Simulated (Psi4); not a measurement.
# BH2 (boron dihydride), step by step

Wanted: a series of 8 runs (UB3LYP-D3(BJ)/def2-SVP) of BH2. 

The calculation is run with Psi4 1.11.

**1. The system as given**

BH2: 3 atoms, total charge 0, spin state doublet. As SMILES, `[BH2]`. Geometry: relaxed at PBE0-D4/def2-TZVP.

Bond lengths: B1–H2 1.191 Å, B1–H3 1.191 Å. Angles: H2–B1–H3 129.4°.

**2. A single-point energy at UB3LYP-D3(BJ)/def2-SVP (density fitting) (run 1)**

Input file input.in:

```
memory 1600 MB

molecule mol {
  0 2
  B
  H 1 r2
  H 1 r3 2 a3

  r2 = 1.191276
  r3 = 1.191277
  a3 = 129.39731
  symmetry c1
}

set {
  reference uks
}

E, wfn = energy('b3lyp-d3(bj)/def2-SVP', return_wfn=True)
```

On the command line:

```bash
psi4 input.in input.out -n 1
```

input.out, shortened:

```text
[...]
  Running in c1 symmetry.
[...]
  Nuclear repulsion =    4.687774114659945
[...]
  Multiplicity = 2
[...]
  Nalpha       = 4
  Nbeta        = 3
[...]
    Number of basis functions: 24
[...]
   @DF-UKS iter   1:   -25.89294942879230   -4.21931e-01   6.20145e-03 DIIS/ADIIS
[...]
   @DF-UKS iter   7:   -25.91543243798738   -2.88536e-09   2.25070e-07 DIIS
[...]
   @S^2 Observed:                7.510952532E-01
[...]
    Orbital Energies [Eh]
    ---------------------
    Alpha Occupied:
       1A     -6.809093     2A     -0.504838     3A     -0.379904
       4A     -0.214314
    Alpha Virtual:
       5A     -0.089250     6A      0.128089     7A      0.158271
       8A      0.182209     9A      0.242648    10A      0.278276
      11A      0.313539    12A      0.623796    13A      0.677750
      14A      0.905398    15A      0.977867    16A      0.989148
      17A      1.239111    18A      1.320289    19A      1.667483
      20A      1.735458    21A      1.882558    22A      1.952659
      23A      2.528935    24A      2.558767
[...]
  @DF-UKS Final Energy:   -25.91543243798738
   => Energetics <=
    Nuclear Repulsion Energy =              4.6877741146599448
    One-Electron Energy =                 -42.8889848605532933
    Two-Electron Energy =                  16.1039673501573901
    DFT Exchange-Correlation Energy =      -3.8171994883586242
    Empirical Dispersion Energy =          -0.0009895538927919
    VV10 Nonlocal Energy =                  0.0000000000000000
    Total Energy =                        -25.9154324379873771
[...]
 Multipole Moments:
 ------------------------------------------------------------------------------------
     Multipole            Electronic (a.u.)      Nuclear  (a.u.)        Total (a.u.)
 ------------------------------------------------------------------------------------
 L = 1.  Multiply by 2.5417464519 to convert [e a0] to [Debye]
 Dipole X            :          0.6138991           -0.7973874           -0.1834883
 Dipole Y            :          0.2902051           -0.3769453           -0.0867402
 Dipole Z            :         -0.0000000            0.0000000           -0.0000000
 Magnitude           :                                                    0.2029577
[...]
```

It took 3.3 s on 1 thread of Intel Xeon 6975P-C (Granite Rapids), shared host; peak memory 0.25 GiB.

**3. The distorted shape: a single-point energy at UB3LYP-D3(BJ)/def2-SVP (density fitting) (run 2)**

Input file job.inp:

```
memory 1600 mb

molecule geom {
  0 2
  B      0.141747    -0.269592     0.050188
  H      0.168747     0.912988     0.191308
  H     -0.557150    -0.847260    -0.400590
  units angstrom
  symmetry c1
}

set {
  reference uks
}

set reference uhf
set stability_analysis follow
set max_attempts 5
energy('scf/def2-SVP')
set reference uks
set stability_analysis none
set guess read
set guess_mix false

energy('b3lyp-d3(bj)/def2-SVP')
```

On the command line:

```bash
psi4 -n 1 job.inp job.out
```

job.out, shortened:

```text
[...]
  Running in c1 symmetry.
[...]
  Nuclear repulsion =    5.099409525818606
[...]
  Multiplicity = 2
[...]
  Nalpha       = 4
  Nbeta        = 3
[...]
    Number of basis functions: 24
[...]
   @DF-UHF iter   1:   -25.70175285317847   -6.34755e-01   3.64730e-03 DIIS/ADIIS
[...]
   @DF-UKS iter   6:   -25.89338918976847   -1.41419e-09   2.27353e-07 DIIS
[...]
   @S^2 Observed:                7.510917174E-01
[...]
    Orbital Energies [Eh]
    ---------------------
    Alpha Occupied:
       1A     -6.794228     2A     -0.523700     3A     -0.390882
       4A     -0.212062
    Alpha Virtual:
       5A     -0.088033     6A      0.140583     7A      0.154213
       8A      0.204723     9A      0.240240    10A      0.279222
      11A      0.315314    12A      0.642702    13A      0.758069
      14A      0.913969    15A      0.986311    16A      0.994222
      17A      1.280360    18A      1.405429    19A      1.713406
      20A      1.807273    21A      1.977703    22A      2.081900
      23A      2.572376    24A      2.925010
[...]
  @DF-UKS Final Energy:   -25.89338918976847
   => Energetics <=
    Nuclear Repulsion Energy =              5.0994095258186061
    One-Electron Energy =                 -43.6078127426476172
    Two-Electron Energy =                  16.4787429980746438
    DFT Exchange-Correlation Energy =      -3.8627377311909044
    Empirical Dispersion Energy =          -0.0009912398231988
    VV10 Nonlocal Energy =                  0.0000000000000000
    Total Energy =                        -25.8933891897684703
[...]
 Multipole Moments:
 ------------------------------------------------------------------------------------
     Multipole            Electronic (a.u.)      Nuclear  (a.u.)        Total (a.u.)
 ------------------------------------------------------------------------------------
 L = 1.  Multiply by 2.5417464519 to convert [e a0] to [Debye]
 Dipole X            :          0.4173895           -0.6389588           -0.2215693
 Dipole Y            :         -0.4660690            0.5262333            0.0601642
 Dipole Z            :         -0.0000000            0.0000000           -0.0000000
 Magnitude           :                                                    0.2295924
[...]
```

Run time: 3.3 s. Hardware: 1 thread of Intel Xeon 6975P-C (Granite Rapids), shared host; peak memory 0.25 GiB.

Runs 3 to 7 aren't shown in full; the table further down has their settings and results.

**4. The distorted shape: a single-point energy at UB3LYP-D3(BJ)/def2-SVP (density fitting) (run 8)**

Input file input.dat:

```
memory 1600 MB

molecule {
  0 2
  B
  H 1 1.191276
  H 1 3.5738 2 129.39731
  symmetry c1
}

set globals {
  basis     def2-SVP
  reference uks
}

set reference uhf
set stability_analysis follow
set max_attempts 5
energy("scf")
set reference uks
set stability_analysis none
set guess read
set guess_mix false

result = energy("b3lyp-d3bj")
```

On the command line:

```bash
psi4 -i input.dat -o output.dat -n 1
```

output.dat, shortened:

```text
[...]
  Running in c1 symmetry.
[...]
  Nuclear repulsion =    3.080951395029905
[...]
  Multiplicity = 2
[...]
  Nalpha       = 4
  Nbeta        = 3
[...]
    Number of basis functions: 24
[...]
   @DF-UHF iter   1:   -25.47681590810154   -6.66613e-01   7.43487e-03 ADIIS/DIIS
[...]
   @DF-UKS iter   7:   -25.77038855698773   -1.23901e-07   5.77407e-07 DIIS
[...]
   @S^2 Observed:                9.140952717E-01
[...]
    Orbital Energies [Eh]
    ---------------------
    Alpha Occupied:
       1A     -6.842660     2A     -0.489858     3A     -0.309263
       4A     -0.238906
    Alpha Virtual:
       5A     -0.092087     6A     -0.086433     7A      0.150951
       8A      0.183133     9A      0.275915    10A      0.304881
      11A      0.307841    12A      0.471810    13A      0.649211
      14A      0.940645    15A      0.944122    16A      1.039888
      17A      1.040605    18A      1.361629    19A      1.361881
      20A      1.369899    21A      1.390187    22A      1.762879
      23A      1.764100    24A      2.477430
[...]
  @DF-UKS Final Energy:   -25.77038855698773
   => Energetics <=
    Nuclear Repulsion Energy =              3.0809513950299050
    One-Electron Energy =                 -39.5491075983744835
    Two-Electron Energy =                  14.4288284892875129
    DFT Exchange-Correlation Energy =      -3.7302326402939179
    Empirical Dispersion Energy =          -0.0008282026367476
    VV10 Nonlocal Energy =                  0.0000000000000000
    Total Energy =                        -25.7703885569877293
[...]
 Multipole Moments:
 ------------------------------------------------------------------------------------
     Multipole            Electronic (a.u.)      Nuclear  (a.u.)        Total (a.u.)
 ------------------------------------------------------------------------------------
 L = 1.  Multiply by 2.5417464519 to convert [e a0] to [Debye]
 Dipole X            :          2.4222730           -2.3921413            0.0301317
 Dipole Y            :         -1.5798821            0.9328750           -0.6470072
 Dipole Z            :         -0.0000000            0.0000000           -0.0000000
 Magnitude           :                                                    0.6477084
[...]
```

Wall time 3.9 s (1 thread of Intel Xeon 6975P-C (Granite Rapids), shared host); peak memory 0.24 GiB.

**5. All runs side by side**

```csv
run,start,partner,energy (Eh),dipole moment (D),HOMO energy (eV),LUMO energy (eV),wall time
1,–,base,-25.915432,0.52,-5.83,-2.43,3.3 s
2,stable UHF solution,B1–H3 1.01 Å,-25.893389,0.58,-5.77,-2.40,3.3 s
3,stable UHF solution,B1–H3 1.37 Å,-25.906048,0.49,-5.93,-2.50,3.3 s
4,stable UHF solution,B1–H3 1.55 Å,-25.884653,0.59,-6.05,-2.59,3.3 s
5,stable UHF solution,B1–H3 1.79 Å,-25.851267,0.91,-6.20,-2.73,3.3 s
6,stable UHF solution,B1–H3 2.14 Å,-25.808246,1.53,-6.44,-2.85,3.6 s
7,stable UHF solution,B1–H3 2.62 Å,-25.780733,1.81,-6.66,-2.81,3.6 s
8,stable UHF solution,B1–H3 3.57 Å,-25.770389,1.65,-6.50,-2.51,3.9 s
```

**6. Outcome**

```
                                                         quantity         value
                             distorted shape, run 8: total energy  -25.77039 Eh
                            distorted shape, run 8: dipole moment        1.65 D
       distorted shape, run 8: HOMO energy (highest over α and β)      -6.50 eV
        distorted shape, run 8: LUMO energy (lowest over α and β)      -2.51 eV
                        distorted shape, run 8: dispersion energy  -2.17 kJ/mol
                                     distorted shape, run 8: ⟨S²⟩         0.914
energy change with the B1–H3 bond stretched from 1.191 to 3.574 Å      3.947 eV
energy change with the B1–H3 bond stretched from 1.191 to 1.370 Å      0.255 eV
energy change with the B1–H3 bond stretched from 1.191 to 2.621 Å      3.665 eV
energy change with the B1–H3 bond stretched from 1.191 to 2.144 Å      2.917 eV
energy change with the B1–H3 bond shortened from 1.191 to 1.013 Å      0.600 eV
energy change with the B1–H3 bond stretched from 1.191 to 1.549 Å      0.838 eV
energy change with the B1–H3 bond stretched from 1.191 to 1.787 Å      1.746 eV
```

What this shows: With the B1–H3 bond stretched from 1.191 to 3.574 Å the energy rises by 3.95 eV (381 kJ/mol). The first shape isn't relaxed at this level, so the change isn't measured from a minimum. With the B1–H3 bond stretched from 1.191 to 1.370 Å the energy rises by 0.26 eV (24.6 kJ/mol). With the B1–H3 bond stretched from 1.191 to 2.621 Å the energy rises by 3.67 eV (85 kcal/mol). With the B1–H3 bond stretched from 1.191 to 2.144 Å the energy rises by 2.92 eV (67 kcal/mol). With the B1–H3 bond shortened from 1.191 to 1.013 Å the energy rises by 0.60 eV (57.9 kJ/mol). With the B1–H3 bond stretched from 1.191 to 1.549 Å the energy rises by 0.84 eV (80.8 kJ/mol). The lowest energy is that of run 1; the highest lies 3.947 eV above it. Spin contamination of the reference: run 7 ⟨S²⟩ = 0.96, run 8 ⟨S²⟩ = 0.91. All runs together took 28 s, the longest 3.9 s.
